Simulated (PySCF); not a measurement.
The group X on ethyl-X is varied. Gas-phase values, no solvent. One relaxed conformer stands for each flexible species; it need not be the lowest. Strings in code marks are SMILES.

The four lowest singlet excitations (Tamm–Dancoff). Level of theory: PySCF with PBE-D3(BJ)/def2-TZVP // B3LYP-D3(BJ)/def2-TZVP. Excitations are Tamm–Dancoff values on a coarser integration grid. The basis has no diffuse functions, so Rydberg states are missing or too high.

```tsv
state	energy (eV)	wavelength (nm)	oscillator strength
S1	4.14	300	0.000
S2	6.40	194	0.005
S3	6.95	178	0.006
S4	7.23	172	0.036
```

**Question.** Say which member gives these states.
(A) `CCS` (C–C–S–H torsion 62°)
(B) `CCC=O` (C–C–C–O torsion 124°)
(C) `CC[S@](C)=O` (C–C–S–O torsion 44°)
(D) `C#CCC`

**Answer.** B, `CCC=O` (C–C–C–O torsion 124°)
